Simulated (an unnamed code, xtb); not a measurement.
**Two isomers of C2FOS**

Structure X: `O=C=[C]SF`, a doublet. Structure Y: `O=C=C(F)[S]`, a doublet. Both are isolated molecules in the gas phase, relaxed with PBE0-D3(BJ)/def2-SVP; the shapes shown needn't be the lowest conformers.

X (Å):

```xyz
5

C    -0.0023   -0.7256   -0.0839
C     0.4185   -0.8010    1.1297
F     0.3745    1.0224   -2.0040
O     0.7782   -0.9067    2.2351
S    -0.3713   -0.3969   -1.5827
```

Y (Å):

```xyz
5

C    -1.0916   -0.5972    0.3884
C    -0.2337   -0.1846    1.3601
F     0.1363   -1.0613    2.2959
O    -1.8163   -0.8719   -0.4686
S     0.2478    1.3946    1.2454
```

Task: Which of the two would you expect CCSD(T)/def2-SVP electronic energies to favour?

Result: Structure Y; the calculation gives E(Y) − E(X) = −22.7 kcal/mol.

Level by level:

```json
{"level": "GFN2-xTB", "geometry": "GFN2-xTB", "E(Y) − E(X) (kcal/mol)": "−3.8", "departure from the last row (kcal/mol)": "+18.9", "job, with rough time for the two": "optimisation"}
{"level": "HF/STO-3G", "geometry": "GFN2-xTB", "E(Y) − E(X) (kcal/mol)": "−32.1", "departure from the last row (kcal/mol)": "−9.4", "job, with rough time for the two": "single point, 1.3 s"}
{"level": "r2SCAN-D4/def2-SVP", "geometry": "GFN2-xTB", "E(Y) − E(X) (kcal/mol)": "−17.2", "departure from the last row (kcal/mol)": "+5.6", "job, with rough time for the two": "single point, 5.6 s"}
{"level": "PBE0-D3(BJ)/def2-SVP", "geometry": "PBE0-D3(BJ)/def2-SVP", "E(Y) − E(X) (kcal/mol)": "−20.1", "departure from the last row (kcal/mol)": "+2.7", "job, with rough time for the two": "optimisation, 59 s"}
{"level": "HF/def2-SVP", "geometry": "PBE0-D3(BJ)/def2-SVP", "E(Y) − E(X) (kcal/mol)": "−26.4", "departure from the last row (kcal/mol)": "−3.7", "job, with rough time for the two": "part of the CCSD(T) run"}
{"level": "MP2/def2-SVP", "geometry": "PBE0-D3(BJ)/def2-SVP", "E(Y) − E(X) (kcal/mol)": "−21.6", "departure from the last row (kcal/mol)": "+1.1", "job, with rough time for the two": "part of the CCSD(T) run"}
{"level": "CCSD(T)/def2-SVP", "geometry": "PBE0-D3(BJ)/def2-SVP", "E(Y) − E(X) (kcal/mol)": "−22.7", "departure from the last row (kcal/mol)": "", "job, with rough time for the two": "single point, 21 s"}
```

As drawn, Y has 1 C–F in place of 1 F–S.

None of the levels shown reverses the order. The largest departure from CCSD(T)/def2-SVP is that of GFN2-xTB, 18.9 kcal/mol. MP2 in a larger basis moves the difference by +9.3 kcal/mol, a step that isn't added because spin contamination makes open-shell MP2 unreliable in this search.

With harmonic frequencies from PBE0-D3(BJ)/def2-SVP (ideal gas, rigid rotor, one conformer each, 298.15 K, 1 atm): the zero-point term adds +0.4 kcal/mol; ΔH is −22.5 and ΔG −21.9 kcal/mol.

Open shells are spin-unrestricted, with notable spin contamination under HF/STO-3G. The correlated steps freeze 9 core orbitals. Codes used: unnamed code, xtb 6.7.1; the last row on 1 thread of Arm Neoverse V2 on a shared host.

Wall time of the runs with 5 atoms in the input: unnamed code (12 runs), 0.6 to 53 s each. They ran on one thread of Arm Neoverse V2. Each time covers all that its run computed. The machines were shared, and the unnamed code was a development build.
